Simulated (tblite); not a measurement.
Species: C₃H₄NO (doublet state).
Numbering: `[N:1]=[CH:2][C@H:3]1[CH2:4][O:5]1` (hydrogens: H6 on C2; H7 on C3; H8, H9 on C4)

The geometry is computed with GFN2-xTB (gas phase). This method treats the open shell by occupation alone, without spin polarisation.

(1) What internal coordinates does the optimisation give?

Results:

(1) 
```tsv
bond	length (bohr)
N1=C2	2.303
C2–C3	2.837
C3–C4	2.780
C4–O5	2.636
C3–O5	2.625
C2–H6	2.079
C3–H7	2.052
C4–H8	2.048
C4–H9	2.049
```

A selection of angles:
```tsv
angle	degrees
N1–C2–C3	126.6
N1–C2–H6	122.1
C3–C2–H6	111.3
C2–C3–C4	119.1
C2–C3–O5	118.1
C2–C3–H7	114.2
C4–C3–O5	58.3
C4–C3–H7	119.5
O5–C3–H7	116.5
C3–C4–O5	57.9
C3–C4–H8	119.1
C3–C4–H9	119.3
O5–C4–H8	116.2
O5–C4–H9	115.9
H8–C4–H9	115.7
C3–O5–C4	63.8
```

Dihedral angles: N1–C2–C3–C4 131° (anticlinal); C2–C3–C4–O5 107° (anticlinal); C2–C3–O5–C4 -109° (anticlinal).

The 2 C–C bonds span 1.471 Å (C3–C4, drawn single) to 1.501 Å (C2–C3, drawn single), a spread of 0.030 Å. O5 (oxygen bonded to 2 C) is bent (angle 63.8°). The 3-membered ring C3–C4–O5 has internal angles of 57.9° to 63.8°. C2 (carbon bonded to C, N and H) is planar (angles 126.6°, 122.1° and 111.3°, sum 360.0°, 0.00 Å off the plane of its three neighbours).

Point group: C1 (no symmetry element, even within 0.4 Å). Its GFN2-xTB frequencies are all real (lowest 101 cm⁻¹).

One conformer stands for the species.

Wall-clock times with 9 atoms in the input: GFN2-xTB harmonic vibrations run, 0.12 s; GFN2-xTB geometry optimisation, 0.16 s. They ran on one thread of Arm Neoverse V1. Each time covers all that its run computed. The hosts were shared with other jobs.
